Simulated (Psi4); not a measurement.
# doublet CN: levels of theory compared

We compute a comparison of 5 runs (UHF/STO-3G, UB3LYP/6-31G*, U-wB97X-V/aug-cc-pVTZ, UHSE06/aug-cc-pVTZ, UTPSSh/aug-cc-pVTZ) of doublet CN. 

The calculation is run with Psi4 1.11.

1 further run of the same task is left out (it didn't finish).

### 1 The structure to begin with

The species is CN (2 atoms), meant as a doublet with charge 0. SMILES of the parent species: `[C-]#N`. Geometry: relaxed at PBE0-D4/def2-TZVPD. That shape belongs to the parent species and isn't relaxed for this state.

Bond lengths: C1–N2 1.170 Å.

### 2 Energy and forces at UHF/STO-3G (run 1)

File cn.json:

```json
{
  "schema_name": "qcschema_input",
  "schema_version": 1,
  "molecule": {
    "schema_name": "qcschema_molecule",
    "schema_version": 2,
    "symbols": ["C", "N"],
    "geometry": [0.94429614, -0.30556871, 0.48622653, -0.94429614, 0.30556871, -0.48622653],
    "molecular_charge": 0,
    "molecular_multiplicity": 2,
    "fix_symmetry": "c1"
  },
  "driver": "gradient",
  "model": {
    "method": "hf",
    "basis": "STO-3G"
  },
  "keywords": {
    "reference": "uhf",
    "puream": true,
    "e_convergence": 1e-09,
    "d_convergence": 1e-06,
    "scf_type": "pk",
    "maxiter": 150,
    "level_shift": 0.3,
    "level_shift_cutoff": 1e-09,
    "scf_properties": ["WIBERG_LOWDIN_INDICES", "MULLIKEN_CHARGES", "LOWDIN_CHARGES"]
  }
}
```

The run is started by

```sh
$ psi4 --qcschema cn.json -n 1 --memory 1600MB
```

stdout:

```text
[...]
  Running in c1 symmetry.
[...]
  Nuclear repulsion =   19.000956390798841
[...]
  Multiplicity = 2
[...]
  Nalpha       = 7
  Nbeta        = 6
[...]
    Number of basis functions: 10
[...]
   @UHF iter   1:   -90.91323087599925   -1.17210e+00   3.80383e-02 DIIS/ADIIS/SHIFT
[...]
   @UHF iter  29:   -91.02097703168583   -4.76433e-10   3.28953e-07 DIIS/SHIFT
[...]
   @S^2 Observed:                1.263407238E+00
[...]
  @UHF Final Energy:   -91.02097703168583
   => Energetics <=
    Nuclear Repulsion Energy =             19.0009563907988408
    One-Electron Energy =                -161.1864085884738245
    Two-Electron Energy =                  51.1644751659891526
    Total Energy =                        -91.0209770316858169
  UHF NO Occupations:
  HONO-2 :    5  A 1.8629200
  HONO-1 :    6  A 1.8629200
[...]
 Multipole Moments:
 ------------------------------------------------------------------------------------
     Multipole            Electronic (a.u.)      Nuclear  (a.u.)        Total (a.u.)
 ------------------------------------------------------------------------------------
 L = 1.  Multiply by 2.5417464519 to convert [e a0] to [Debye]
 Dipole X            :          0.0000000           -0.0000000            0.0000000
 Dipole Y            :          0.0000000            0.0000000            0.0000000
 Dipole Z            :          0.7437097            0.0015679            0.7452776
 Magnitude           :                                                    0.7452776
[...]
  Mulliken Charges: (a.u.)
   Center  Symbol    Alpha    Beta     Spin     Total
       1     C     3.95397  1.89234  2.06164  0.15369
       2     N     3.04603  4.10766 -1.06164 -0.15369
   Total alpha =  7.00000, Total beta =  6.00000, Total charge = -0.00000
  Lowdin Charges: (a.u.)
   Center  Symbol    Alpha    Beta     Spin     Total
       1     C     3.95208  1.95986  1.99222  0.08806
       2     N     3.04792  4.04014 -0.99222 -0.08806
  Total alpha =  7.00000, Total beta =  6.00000, Total charge = -0.00000
[...]
  -Total Gradient:
     Atom            X                  Y                   Z
    ------   -----------------  -----------------  -----------------
       1        0.000000000000    -0.000000000000    -0.097378049939
       2       -0.000000000000     0.000000000000     0.097378049939
[...]
```

The result, in JSON:

```text
{
 "driver": "gradient",
 "model": {
  "method": "hf",
  "basis": "STO-3G"
 },
 "success": true,
 "return_result": [2.7587025576981153e-16, -8.807614094458902e-16, -0.09737804993909349, -2.7587025576981113e-16, 8.807614094458878e-16, 0.09737804993904953],
 "properties": {
  "calcinfo_nbasis": 10,
  "calcinfo_nmo": 10,
  "calcinfo_nalpha": 7,
  "calcinfo_nbeta": 6,
  "calcinfo_natom": 2,
  "nuclear_repulsion_energy": 19.00095639079884,
  "return_energy": -91.02097703168583,
  "return_gradient": [2.7587025576981153e-16, -8.807614094458902e-16, -0.09737804993909349, -2.7587025576981113e-16, 8.807614094458878e-16, 0.09737804993904953],
  "scf_one_electron_energy": -161.18640858847382,
  "scf_two_electron_energy": 51.16447516598915,
  "scf_dipole_moment": [1.4632362403231326e-15, 6.863280274363336e-17, 0.7452775954480877],
  "scf_total_energy": -91.02097703168583,
  "scf_total_gradient": [2.7587025576981153e-16, -8.807614094458902e-16, -0.09737804993909349, -2.7587025576981113e-16, 8.807614094458878e-16, 0.09737804993904953],
  "scf_iterations": 29
 }
}
```

It took 1.6 s on 1 thread of INTEL XEON PLATINUM 8581C at 2.10GHz (Emerald Rapids), shared host; peak memory 0.18 GiB.

### 3 A single-point energy at UB3LYP/6-31G(d) (Cartesian functions) (run 2)

File calc.py:

```python
import psi4

psi4.set_memory(1600000000)
psi4.set_num_threads(1)
psi4.core.set_output_file('output.dat', False)

geom = psi4.geometry("""
0 2
C      0.499700    -0.161700     0.257300
N     -0.499700     0.161700    -0.257300
units angstrom
symmetry c1
no_reorient
no_com
""")

psi4.set_options({
    'basis': '6-31G*',
    'reference': 'uks',
    'puream': False,
    'e_convergence': 1e-09,
    'd_convergence': 1e-08,
    'scf_type': 'pk',
    'dft_radial_points': 99,
    'dft_spherical_points': 590,
    'maxiter': 200,
})

result, w = psi4.energy('b3lyp', molecule=geom, return_wfn=True)
psi4.oeprop(w, 'LOWDIN_CHARGES', 'DIPOLE', 'WIBERG_LOWDIN_INDICES', title='B3LYP')
print(f'b3lyp energy: {result:.10f} Eh')
```

The run is started by

```sh
$ python calc.py
```

output.dat:

```text
[...]
  Running in c1 symmetry.
[...]
  Nuclear repulsion =   19.000956281889881
[...]
  Multiplicity = 2
[...]
  Nalpha       = 7
  Nbeta        = 6
[...]
    Number of basis functions: 30
[...]
   @UKS iter   1:   -92.56361029353249   -3.78645e-01   1.91309e-02 ADIIS/DIIS
[...]
   @UKS iter  13:   -92.71171162139254   -9.94760e-14   6.43050e-10 DIIS
[...]
   @S^2 Observed:                7.573598869E-01
[...]
    Orbital Energies [Eh]
    ---------------------
    Alpha Occupied:
       1A    -14.405631     2A    -10.307544     3A     -0.957168
       4A     -0.498555     5A     -0.402365     6A     -0.385272
       7A     -0.385272
    Alpha Virtual:
       8A     -0.006225     9A     -0.006225    10A      0.285862
      11A      0.506342    12A      0.506342    13A      0.522392
      14A      0.622849    15A      0.746533    16A      0.746533
      17A      0.760323    18A      1.221592    19A      1.482493
      20A      1.482493    21A      1.490647    22A      1.490647
      23A      1.913903    24A      1.913903    25A      2.279056
[...]
  @UKS Final Energy:   -92.71171162139254
   => Energetics <=
    Nuclear Repulsion Energy =             19.0009562818898807
    One-Electron Energy =                -162.1968472200751989
    Two-Electron Energy =                  60.3089013258416600
    DFT Exchange-Correlation Energy =      -9.8247220090488678
    Empirical Dispersion Energy =           0.0000000000000000
    VV10 Nonlocal Energy =                  0.0000000000000000
    Total Energy =                        -92.7117116213925385
[...]
 Multipole Moments:
 ------------------------------------------------------------------------------------
     Multipole            Electronic (a.u.)      Nuclear  (a.u.)        Total (a.u.)
 ------------------------------------------------------------------------------------
 L = 1.  Multiply by 2.5417464519 to convert [e a0] to [Debye]
 Dipole X            :          1.3725187           -0.9442961            0.4282226
 Dipole Y            :         -0.4441390            0.3055687           -0.1385703
 Dipole Z            :          0.7067222           -0.4862265            0.2204956
 Magnitude           :                                                    0.5011932
[...]
```

On the terminal:

```text
b3lyp energy: -92.7117116214 Eh
```

Wall time 4.2 s (1 thread of INTEL XEON PLATINUM 8581C at 2.10GHz (Emerald Rapids), shared host); peak memory 0.29 GiB.

Run 3 isn't shown in full; the table further down has it.

### 4 A single-point energy at UHSE06/aug-cc-pVTZ (run 4)

File input.json:

```json
{
 "schema_name": "qcschema_input",
 "schema_version": 1,
 "molecule": {
  "schema_name": "qcschema_molecule",
  "schema_version": 2,
  "symbols": ["C", "N"],
  "geometry": [0.94429614, -0.30556871, 0.48622653, -0.94429614, 0.30556871, -0.48622653],
  "molecular_charge": 0,
  "molecular_multiplicity": 2,
  "fix_symmetry": "c1",
  "fix_com": true,
  "fix_orientation": true
 },
 "driver": "energy",
 "model": {
  "method": "hse06",
  "basis": "aug-cc-pVTZ"
 },
 "keywords": {
  "reference": "uks",
  "puream": true,
  "e_convergence": 1e-09,
  "d_convergence": 1e-08,
  "scf_type": "pk",
  "dft_radial_points": 99,
  "dft_spherical_points": 590,
  "maxiter": 200,
  "scf_properties": ["DIPOLE", "MULLIKEN_CHARGES", "LOWDIN_CHARGES"]
 }
}
```

The run is started by

```sh
$ psi4 --qcschema input.json -n 1 --memory 1600MB
```

stdout:

```text
[...]
  Running in c1 symmetry.
[...]
  Nuclear repulsion =   19.000956390798844
[...]
  Multiplicity = 2
[...]
  Nalpha       = 7
  Nbeta        = 6
[...]
    Number of basis functions: 92
[...]
   @UKS iter   1:   -92.47204004750428   -4.12819e-01   6.92120e-03 DIIS/ADIIS
[...]
   @UKS iter  13:   -92.64062491481428   -3.97904e-13   5.32629e-10 DIIS
[...]
   @S^2 Observed:                7.638303413E-01
[...]
  @UKS Final Energy:   -92.64062491481428
   => Energetics <=
    Nuclear Repulsion Energy =             19.0009563907988444
    One-Electron Energy =                -162.1918680485584616
    Two-Electron Energy =                  59.8909430354323575
    DFT Exchange-Correlation Energy =      -9.3406562924870205
    Empirical Dispersion Energy =           0.0000000000000000
    VV10 Nonlocal Energy =                  0.0000000000000000
    Total Energy =                        -92.6406249148142820
[...]
 Multipole Moments:
 ------------------------------------------------------------------------------------
     Multipole            Electronic (a.u.)      Nuclear  (a.u.)        Total (a.u.)
 ------------------------------------------------------------------------------------
 L = 1.  Multiply by 2.5417464519 to convert [e a0] to [Debye]
 Dipole X            :          1.4418668           -0.9442961            0.4975707
 Dipole Y            :         -0.4665797            0.3055687           -0.1610110
 Dipole Z            :          0.7424301           -0.4862265            0.2562036
 Magnitude           :                                                    0.5823585
[...]
  Mulliken Charges: (a.u.)
   Center  Symbol    Alpha    Beta     Spin     Total
       1     C     3.35645  2.51352  0.84293  0.13003
       2     N     3.64355  3.48648  0.15707 -0.13003
   Total alpha =  7.00000, Total beta =  6.00000, Total charge = -0.00000
  Lowdin Charges: (a.u.)
   Center  Symbol    Alpha    Beta     Spin     Total
       1     C     3.39297  2.63861  0.75436 -0.03158
       2     N     3.60703  3.36139  0.24564  0.03158
  Total alpha =  7.00000, Total beta =  6.00000, Total charge = -0.00000
[...]
```

The result, in JSON:

```text
{
 "driver": "energy",
 "model": {
  "method": "hse06",
  "basis": "aug-cc-pVTZ"
 },
 "success": true,
 "return_result": -92.64062491481428,
 "properties": {
  "calcinfo_nbasis": 92,
  "calcinfo_nmo": 92,
  "calcinfo_nalpha": 7,
  "calcinfo_nbeta": 6,
  "calcinfo_natom": 2,
  "nuclear_repulsion_energy": 19.000956390798844,
  "return_energy": -92.64062491481428,
  "scf_one_electron_energy": -162.19186804855846,
  "scf_two_electron_energy": 59.89094303543236,
  "scf_xc_energy": -9.34065629248702,
  "scf_dipole_moment": [0.49757069353143035, -0.1610109673429293, 0.25620360130942454],
  "scf_total_energy": -92.64062491481428,
  "scf_iterations": 13
 }
}
```

Run time: 17 s. Hardware: 1 thread of INTEL XEON PLATINUM 8581C at 2.10GHz (Emerald Rapids), shared host; peak memory 0.73 GiB.

### 5 Energy and gradient at UTPSSh/aug-cc-pVTZ (run 5)

File cn.py:

```python
import psi4

psi4.set_memory(1600000000)
psi4.set_num_threads(1)
psi4.core.set_output_file('cn.out', False)

m = psi4.geometry("""
0 2
C      0.499700    -0.161700     0.257300
N     -0.499700     0.161700    -0.257300
symmetry c1
""")

psi4.set_options({
    'basis': 'aug-cc-pVTZ',
    'reference': 'uks',
    'puream': True,
    'e_convergence': 1e-09,
    'd_convergence': 1e-08,
    'scf_type': 'pk',
    'dft_radial_points': 99,
    'dft_spherical_points': 590,
    'maxiter': 200,
})

result = psi4.gradient("tpssh")
print('gradient / Eh bohr^-1')
print(result.np.round(6))
```

The run is started by

```sh
$ python cn.py
```

cn.out:

```text
[...]
  Running in c1 symmetry.
[...]
  Nuclear repulsion =   19.000956281889884
[...]
  Multiplicity = 2
[...]
  Nalpha       = 7
  Nbeta        = 6
[...]
    Number of basis functions: 92
[...]
   @UKS iter   1:   -92.56992298602322   -3.80862e-01   7.19114e-03 DIIS/ADIIS
[...]
   @UKS iter  13:   -92.75078466443023   -4.54747e-13   7.03494e-10 DIIS
[...]
   @S^2 Observed:                7.610861495E-01
[...]
    Orbital Energies [Eh]
    ---------------------
    Alpha Occupied:
       1A    -14.320047     2A    -10.233509     3A     -0.938063
       4A     -0.492437     5A     -0.392103     6A     -0.375398
       7A     -0.375398
    Alpha Virtual:
       8A     -0.036280     9A     -0.036280    10A      0.024350
      11A      0.039677    12A      0.052418    13A      0.052418
      14A      0.105891    15A      0.123712    16A      0.123712
      17A      0.186537    18A      0.209257    19A      0.209257
      20A      0.274701    21A      0.306673    22A      0.306673
      23A      0.365521    24A      0.365521    25A      0.382667
[...]
  @UKS Final Energy:   -92.75078466443023
   => Energetics <=
    Nuclear Repulsion Energy =             19.0009562818898843
    One-Electron Energy =                -162.2198980570739764
    Two-Electron Energy =                  61.4712781299465547
    DFT Exchange-Correlation Energy =     -11.0031210191926974
    Empirical Dispersion Energy =           0.0000000000000000
    VV10 Nonlocal Energy =                  0.0000000000000000
    Total Energy =                        -92.7507846644302276
[...]
 Multipole Moments:
 ------------------------------------------------------------------------------------
     Multipole            Electronic (a.u.)      Nuclear  (a.u.)        Total (a.u.)
 ------------------------------------------------------------------------------------
 L = 1.  Multiply by 2.5417464519 to convert [e a0] to [Debye]
 Dipole X            :         -0.0000000           -0.0000000           -0.0000000
 Dipole Y            :          0.0000000            0.0000000            0.0000000
 Dipole Z            :          0.5178262            0.0015679            0.5193940
 Magnitude           :                                                    0.5193940
[...]
  -Total Gradient:
     Atom            X                  Y                   Z
    ------   -----------------  -----------------  -----------------
       1       -0.000000000000    -0.000000000000     0.005876694756
       2        0.000000000000    -0.000000000000    -0.005875520916
[...]
```

On the terminal:

```text
gradient / Eh bohr^-1
[[-0.       -0.        0.005877]
 [ 0.       -0.       -0.005876]]
```

Run time: 26 s. Hardware: 1 thread of INTEL XEON PLATINUM 8581C at 2.10GHz (Emerald Rapids), shared host; peak memory 0.73 GiB.

### 6 The series

```tsv
run	level	task	Cartesian functions	energy (Eh)	dipole moment (D)	HOMO energy (eV)	⟨S²⟩	wall time
1	UHF/STO-3G	gradient	no	-91.020977	1.89	-12.57	1.263	1.6 s
2	UB3LYP/6-31G* (Cartesian functions)	energy	yes	-92.711712	1.27	-10.23	0.757	4.2 s
3	U-wB97X-V/aug-cc-pVTZ	energy	no	-92.709110	1.50	-13.31	0.760	18 s
4	UHSE06/aug-cc-pVTZ	energy	no	-92.640625	1.48	-10.39	0.764	17 s
5	UTPSSh/aug-cc-pVTZ	gradient	no	-92.750785	1.32	-10.01	0.761	26 s
```

### 7 Summary of results

```
                                 quantity         value
                      run 5: total energy  -92.75078 Eh
                     run 5: dipole moment        1.32 D
run 5: HOMO energy (highest over α and β)     -10.01 eV
 run 5: LUMO energy (lowest over α and β)      -6.98 eV
                              run 5: ⟨S²⟩         0.761
          run 5: largest force on an atom    0.302 eV/Å
```

The dipole moment (its size) runs from 1.27 D (UB3LYP/6-31G*) to 1.89 D (UHF/STO-3G). The two ends differ in method and basis. Totals of different functionals can't be ranked against each other. In run 1 the basis is minimal, so the values are rough. Spin contamination of the reference: run 1 ⟨S²⟩ = 1.26. All runs together took 66 s, the longest 26 s.
